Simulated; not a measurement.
A made-up structure of C3H6N (charge +1), closed shell:

```
10
angstrom
C -1.2551 1.3003 -0.9459
C -0.3588 0.4390 -0.6367
N 0.5110 -0.3994 -0.3222
C 0.7726 -0.8854 1.0447
H -1.0172 2.3613 -0.9540
H -0.0671 -0.3482 -1.2839
H 1.0943 -0.7862 -1.0652
H 0.6227 -1.9647 1.0583
H 0.0854 -0.3946 1.7289
H 1.8047 -0.6473 1.3005
```

It is relaxed with PBE-D4/def2-SVP and then PBE0-D4/def2-TZVP. Atoms count as bonded within 1.22 times the sum of their covalent radii (H–H: 0.88 Å). The end point is not checked to be a true minimum.

Task: Does its bonding change? (A judgement: the text doesn't fix the answer.)

Result: By the calculation: Yes. Formed: none; broken: C2–H6.

Where it ends: The first stage lowers the energy by 4.93 eV in 12 steps. It ends as C₃H₆N ([CH][C][NH2][CH3]), total charge +1:
| atom | x (Å) | y (Å) | z (Å) |
| --- | --- | --- | --- |
| C1 | -0.6777 | 1.7353 | -0.8419 |
| C2 | -0.2199 | 0.6468 | -0.6901 |
| N3 | 0.3203 | -0.6227 | -0.4801 |
| C4 | 0.7042 | -0.8879 | 0.9590 |
| H5 | -1.0897 | 2.7117 | -0.9852 |
| H6 | -0.3548 | -1.3349 | -0.7844 |
| H7 | 1.1481 | -0.7437 | -1.0764 |
| H8 | 1.1109 | -1.8959 | 1.0152 |
| H9 | -0.1937 | -0.7886 | 1.5635 |
| H10 | 1.4448 | -0.1454 | 1.2449 |

Labels in which every atom is bracketed show which atoms are joined, not bond orders.

For scale, one of the runs: PBE0-D4/def2-TZVP relaxation, 160 basis functions, launched by `dft run in.yaml --threads 2 --pin off --events-out ev --progress --plain --max-ram 4352MiB`. Hardware: 2 CPU threads of an Arm Neoverse V1, shared host. Wall time about 18 s.
